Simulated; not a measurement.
## Cost against result

The pair of H2S (SMILES S, atoms 1–3) and CH2F2 (SMILES FCF, atoms 4–8), both closed shells, in one local arrangement (a lower one may exist), relaxed at PBE0-D4/def2-TZVP:

| atom | x (Å) | y (Å) | z (Å) |
| --- | --- | --- | --- |
| S1 | -0.3562 | -0.1862 | -2.3949 |
| H2 | -0.0872 | 1.0010 | -1.8299 |
| H3 | 0.7108 | -0.7565 | -1.8139 |
| F4 | 0.9991 | -0.7417 | 0.9348 |
| C5 | -0.1194 | -0.0413 | 1.2389 |
| F6 | 0.0913 | 1.2561 | 0.9127 |
| H7 | -0.9464 | -0.4237 | 0.6364 |
| H8 | -0.2919 | -0.1077 | 2.3160 |

Interaction energies are counterpoise-corrected; the time is that of the whole pair.

Program: an electronic-structure code. Basis: as named in each row. Cores are frozen in the correlated methods. B3LYP uses VWN-RPA correlation. Extrapolation: Hartree–Fock as exp(−7.88 √X), correlation as X^−2.97.

Times are rough, for one single point on 4 threads of a shared host (INTEL XEON PLATINUM 8581C).

The estimate by CCSD(T) at an estimated basis limit (MP2 extrapolated from triple and quadruple zeta, plus CCSD(T) − MP2 in triple zeta) is -2.31 kcal/mol.

| method | basis | time (s) | interaction energy (kcal/mol) | method less estimate |
| --- | --- | --- | --- | --- |
| HF | STO-3G | under 1 | 0.46 | 2.77 |
| PBE-D4 | STO-3G | under 1 | -1.18 | 1.13 |
| SPW92 | def2-SVP | under 1 | -3.30 | -0.99 |
| B3LYP-D4 | 6-31G | under 1 | -2.55 | -0.24 |
| PBE-D4 | def2-SVP | under 1 | -2.37 | -0.06 |
| PBE0-D4 | def2-SVP | under 1 | -2.35 | -0.04 |
| PBE-D4 | def2-TZVPPD | 1 | -2.42 | -0.11 |
| revPBE-D4 | def2-TZVPPD | 1 | -2.04 | 0.27 |
| CCSD(T) | def2-SVP | 1 | -0.90 | 1.41 |
| BLYP-D4 | def2-TZVPPD | 1 | -2.02 | 0.29 |
| wB97M-V | def2-SVP | 1 | -2.01 | 0.30 |
| PBE0-D4 | def2-TZVPPD | 1 | -2.36 | -0.05 |
| B3LYP-D4 | def2-TZVPPD | 2 | -2.23 | 0.08 |
| r2SCAN-D4 | def2-TZVPPD | 2 | -2.41 | -0.10 |
| HSE06-D4 | def2-TZVPPD | 2 | -2.34 | -0.03 |
| B2PLYP | def2-TZVPPD | 3 | -1.34 | 0.97 |
| wB97X-V | def2-TZVPPD | 3 | -2.40 | -0.09 |
| B97M-V | def2-TZVPPD | 3 | -2.29 | 0.02 |
| wB97M-V | def2-TZVPPD | 4 | -2.32 | -0.01 |
| MP2 | def2-QZVPPD | 8 | -2.22 | 0.09 |
| CCSD(T) | def2-TZVPPD | 45 | -2.02 | 0.29 |

T1 diagnostic: at most 0.012.

Hardware used for the timed runs behind this: 4 threads of Intel Xeon Platinum 8581C. The machines were shared, and the program was a development build.
